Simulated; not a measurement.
C₂H₄ClNS, SMILES `C/N=C(/S)Cl` at its PBE0-D4/def2-TZVP geometry, where that method's forces vanish. Total charge 0; spin multiplicity 1.

```xyz
9

C     1.0737    0.9007    0.0219
N     0.1186   -0.0399   -0.4883
C    -0.7632   -0.5790    0.1991
S    -1.9402   -1.7288   -0.3959
Cl   -1.0357   -0.3149    1.9289
H     0.9568    1.1082    1.0895
H     0.9811    1.8344   -0.5383
H     2.0795    0.5147   -0.1615
H    -1.4706   -1.6955   -1.6553
```

What forces (eV/Å) does ωB97M-V/def2-TZVPP give on these atoms in the Gaussian-basis code of the program? (An estimate is asked.)

Computed: 
```
C1   0.265  0.268  0.164
N2  -0.241 -0.236 -0.128
C3   0.161  0.119 -0.042
S4  -0.097 -0.136 -0.199
Cl5  0.015  0.043  0.104
H6   0.027 -0.005 -0.096
H7   0.004 -0.088  0.059
H8  -0.098  0.034  0.025
H9  -0.035  0.003  0.112
```

Wall-clock times of runs on this molecule (9 atoms): PBE0-D4/def2-TZVPP single point, 2.8 s; PBE0-D4/def2-TZVP vibrational analysis, 96 s. They ran on 4 threads of Arm Neoverse V2. The hosts were shared with other jobs. The program was a development build.
